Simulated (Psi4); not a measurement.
**OMP2/def2-SVPD (density fitting for correlation) run of C2H4O2 (glycolaldehyde)**

What is the vertical electron affinity of C2H4O2 (glycolaldehyde) at OMP2/def2-SVPD (density fitting for correlation)? 

The calculation is run with Psi4 1.11.

**1. The molecule**

C2H4O2: 8 atoms, total charge 0, spin state singlet. SMILES: `O=CCO`. The coordinates come from a PBE0-D4/def2-TZVP relaxation.

Bond lengths: O1–C2 1.203 Å, C2–C3 1.497 Å, C3–O4 1.387 Å, C2–H5 1.108 Å, C3–H6 1.102 Å, C3–H7 1.102 Å, O4–H8 0.969 Å. Angles: O1–C2–C3 121.7°, C2–C3–O4 112.2°, O1–C2–H5 121.6°, C3–C2–H5 116.7°, C2–C3–H6 107.5°, C2–C3–H7 107.6°, O4–C3–H6 111.6°, O4–C3–H7 111.6°, C3–O4–H8 105.9°, H6–C3–H7 106.0°.

**2. A single-point energy at OMP2/def2-SVPD (density fitting for correlation)**

The input, input.in:

```
memory 1600 mb

molecule system {
  0 1
  O     -1.28010048    -0.34941036    -2.98179885
  C      0.35148906     0.55180003    -1.68110036
  C      0.46241598     0.07785672     1.10492287
  O     -1.48891521    -1.46869514     1.92279633
  H      1.84739626     1.77426386    -2.48650163
  H      2.32587491    -0.75041024     1.52708768
  H      0.42556632     1.92827654     2.05904559
  H     -2.46968307    -1.87177373     0.43010167
  units bohr
  symmetry c1
  no_reorient
  no_com
}

set globals {
  puream true
  e_convergence 1e-09
  d_convergence 1e-08
  scf_type pk
  num_frozen_docc 4
}

energy_value, wavefunction = energy("omp2/def2-SVPD", return_wfn=True)
```

Run with:

```sh
psi4 -n 1 input.in input.out
```

input.out:

```text
Psi4 1.11 release

   => Loading Basis Set <=

    Name: DEF2-SVPD
    Role: ORBITAL
    Keyword: BASIS

         ---------------------------------------------------------
                                   SCF
                              RHF Reference
                        1 Threads,   1525 MiB Core
         ---------------------------------------------------------

  ==> Geometry <==

    Molecular point group: c1
    Full point group: C1

    Geometry (in Bohr), charge = 0, multiplicity = 1:

       Center              X                  Y                   Z               Mass
    ------------   -----------------  -----------------  -----------------  -----------------
         O           -1.280100480000    -0.349410360000    -2.981798850000    15.994914619570
         C            0.351489060000     0.551800030000    -1.681100360000    12.000000000000
         C            0.462415980000     0.077856720000     1.104922870000    12.000000000000
[... 4 lines of this table left out ...]
         H           -2.469683070000    -1.871773730000     0.430101670000     1.007825032230

  Running in c1 symmetry.

  Rotational constants: A =      0.48388  B =      0.21789  C =      0.15456 [cm^-1]
  Rotational constants: A =  14506.40522  B =   6532.13024  C =   4633.66499 [MHz]
  Nuclear repulsion =  120.277890991645947

[... 71 lines left out ...]
                        Total Energy        Delta E     RMS |[F,P]|
[... 4 lines left out ...]
   @RHF iter   3:  -227.60890163197070   -5.17908e-02   4.55973e-04 ADIIS/DIIS
[... 3 lines left out ...]
   @RHF iter   7:  -227.61141151201457   -8.11503e-06   8.16905e-06 DIIS
[... 3 lines left out ...]
   @RHF iter  11:  -227.61141280384939   -3.17129e-10   3.32034e-08 DIIS
[... 31 lines left out ...]
  @RHF Final Energy:  -227.61141280386585
[... 6 lines left out ...]
    Total Energy =                       -227.6114128038658464
[... 64 lines left out ...]
  DIE_IF_NOT_CONVERGED          => (empty)
[... 30 lines left out ...]
  MBIS_D_CONVERGENCE            => (empty)
[... 70 lines left out ...]
	Warning: cc_lambda option is changed to TRUE
[... 31 lines left out ...]
	DF-MP2 Total Energy (a.u.)         :  -228.27602926902247
[... 18 lines left out ...]
 ==============================================================================
 ======================== DF-OMP2 ITERATIONS ARE CONVERGED ====================
 ==============================================================================

	Computing MP2 energy using optimized MOs...
	=======================================================================
	Nuclear Repulsion Energy (a.u.)    :   120.27789099164595
	DF-HF Energy (a.u.)                :  -227.61141280386585
	REF Energy (a.u.)                  :  -227.59902330840924
	DF-MP2 Correlation Energy (a.u.)   :    -0.67565729779491
	DF-MP2 Total Energy (a.u.)         :  -228.28707010166076
	=======================================================================

	=======================================================================
	================ DF-OMP2 FINAL RESULTS ================================
	=======================================================================
	Nuclear Repulsion Energy (a.u.)    :   120.27789099164595
	DF-HF Energy (a.u.)                :  -227.61141280386585
	REF Energy (a.u.)                  :  -227.59902330840924
	DF-OMP2 Correlation Energy (a.u.)  :    -0.67565729778227
	Edfomp2 - Eref (a.u.)              :    -0.68804679323887
	DF-OMP2 Total Energy (a.u.)        :  -228.28707010164811
	=======================================================================

	total time  =         19 seconds =       0.32 minutes

    Psi4 run time: 0:00:21.79
```

Run time: 23 s. Hardware: 1 thread of Intel Xeon 6975P-C (Granite Rapids), shared host; peak memory 0.56 GiB.

**3. The doublet anion at the same level**

The input, calc.inp:

```
memory 1600 MB

molecule {
  -1 2
  O     -1.28010048    -0.34941036    -2.98179885
  C      0.35148906     0.55180003    -1.68110036
  C      0.46241598     0.07785672     1.10492287
  O     -1.48891521    -1.46869514     1.92279633
  H      1.84739626     1.77426386    -2.48650163
  H      2.32587491    -0.75041024     1.52708768
  H      0.42556632     1.92827654     2.05904559
  H     -2.46968307    -1.87177373     0.43010167
  units bohr
  symmetry c1
  no_reorient
  no_com
}

set basis def2-SVPD
set reference uhf
set puream true
set e_convergence 1e-09
set d_convergence 1e-08
set scf_type pk
set num_frozen_docc 4
set maxiter 200

e = energy("omp2")
print_variables()
```

Run with:

```sh
psi4 -i calc.inp -o calc.out -n 1
```

calc.out:

```text
Psi4 1.11 release

   => Loading Basis Set <=

    Name: DEF2-SVPD
    Role: ORBITAL
    Keyword: BASIS

         ---------------------------------------------------------
                                   SCF
                              UHF Reference
                        1 Threads,   1525 MiB Core
         ---------------------------------------------------------

  ==> Geometry <==

    Molecular point group: c1
    Full point group: C1

    Geometry (in Bohr), charge = -1, multiplicity = 2:

       Center              X                  Y                   Z               Mass
    ------------   -----------------  -----------------  -----------------  -----------------
         O           -1.280100480000    -0.349410360000    -2.981798850000    15.994914619570
         C            0.351489060000     0.551800030000    -1.681100360000    12.000000000000
         C            0.462415980000     0.077856720000     1.104922870000    12.000000000000
[... 4 lines of this table left out ...]
         H           -2.469683070000    -1.871773730000     0.430101670000     1.007825032230

  Running in c1 symmetry.

  Rotational constants: A =      0.48388  B =      0.21789  C =      0.15456 [cm^-1]
  Rotational constants: A =  14506.40522  B =   6532.13024  C =   4633.66499 [MHz]
  Nuclear repulsion =  120.277890991645947

[... 74 lines left out ...]
   @UHF iter   1:  -227.35363714909033   -4.70241e-01   5.19093e-03 ADIIS/DIIS
[... 5 lines left out ...]
   @UHF iter   7:  -227.54469206381145   -3.78302e-05   1.99409e-05 DIIS
[... 5 lines left out ...]
   @UHF iter  13:  -227.54470736950310   -2.87704e-09   9.61186e-08 DIIS
[... 8 lines left out ...]
   @S^2 Expected:                7.500000000E-01
[... 52 lines left out ...]
    Nuclear Repulsion Energy =            120.2778909916459469
[... 28 lines left out ...]
 Dipole Z            :         11.7709419          -10.3993518            1.3715901
[... 109 lines left out ...]
  PCG_CONVERGENCE               => (empty)
[... 42 lines left out ...]
	For this energy convergence, default MAX orbital gradient is:     2.00e-06
[... 70 lines left out ...]
	DF-SCS-MP2 Total Energy (a.u.)     :  -228.21035114087445
[... 13 lines left out ...]
	DF-SOS-OMP2 Total Energy (a.u.)    :  -228.14787350103822
[... 35 lines left out ...]
  "SCF TOTAL ENERGY"                      =>    -227.544707369914
[... 11 lines left out ...]
  "SOS-OMP2 TOTAL ENERGY"                 =>    -228.147873501038
[... 2 lines left out ...]
  Array Variable Map:
  ----------------------------------------------------------------------------
  "CURRENT DIPOLE"                        =>       0.786897084423 ... 1.371590089561 1 by 3
  "SCF DIPOLE"                            =>       0.786897084423 ... 1.371590089561 1 by 3
  "SCF TOTAL ENERGIES"                    =>    -226.883396250169 ... -227.544707369914 1 by 17

    Psi4 run time: 0:00:56.80
```

It took 58 s on 1 thread of Intel Xeon 6975P-C (Granite Rapids), shared host; peak memory 0.56 GiB.

**4. Outcome**

Level: OMP2/def2-SVPD (density fitting for correlation), 4 core orbitals frozen.

| quantity | value |
| --- | --- |
| singlet C2H4O2: total energy | -228.28707 Eh |
| singlet C2H4O2: HOMO energy (Hartree–Fock orbitals) | -12.35 eV |
| singlet C2H4O2: LUMO energy (Hartree–Fock orbitals) | 2.46 eV |
| singlet C2H4O2: HOMO–LUMO gap (Hartree–Fock orbitals) | 14.82 eV |
| singlet C2H4O2: correlation energy (4 core orbitals frozen) | -675.7 mEh |
| doublet anion: total energy | -228.23251 Eh |
| doublet anion: HOMO energy (Hartree–Fock orbitals) (highest over α and β) | 0.25 eV |
| doublet anion: LUMO energy (Hartree–Fock orbitals) (lowest over α and β) | 6.87 eV |
| doublet anion: correlation energy (4 core orbitals frozen) | -687.8 mEh |
| doublet anion: ⟨S²⟩ | 0.769 |
| vertical electron affinity (to the doublet anion) | -1.485 eV |

**Reading.** The anion lies 1.48 eV (143 kJ/mol) above the neutral: the electron isn't bound at this level, and such a value depends on the basis. The HOMO of this anion lies above zero, so its frontier levels hang on the basis. The HOMO (doublet anion) lies at positive energy, 0.25 eV: the electron is unbound at this level or held by a compact basis; values depend on the basis.
